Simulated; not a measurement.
## Rhombohedral A7 As: elastic constant C33 by level of theory

No measured value is used here.

Q: Put these levels in order of the elastic constant C33 that they give for rhombohedral A7 As, smallest first: LDA, PBE-D3(BJ), revPBE, r²SCAN+rVV10.

A: revPBE (0.14 GPa), r²SCAN+rVV10 (26.4 GPa), PBE-D3(BJ) (56.0 GPa), LDA (64.0 GPa)

Unless a cell is named, each level is at its own relaxed cell (LDA 20.38, revPBE 45.76, PBE-D3(BJ) 20.90, r²SCAN+rVV10 21.97 Å³/atom).

PBE-D3(BJ): the dispersion coefficients are held fixed in the derivatives. revPBE: this level has no dispersion term, and its layers came apart on relaxation (45.76 Å³/atom), so its C33 near zero is that of almost unbound layers, not of bonded A7 As. LDA: LDA has no dispersion term either, though it tends to give short spacings of layers, chains or molecules. Each level is taken at its own relaxed cell. Cutoffs differ between the levels. The program's density-functional and Hartree–Fock values are scalar-relativistic unless marked +SOC, with PAW data made under PBE.
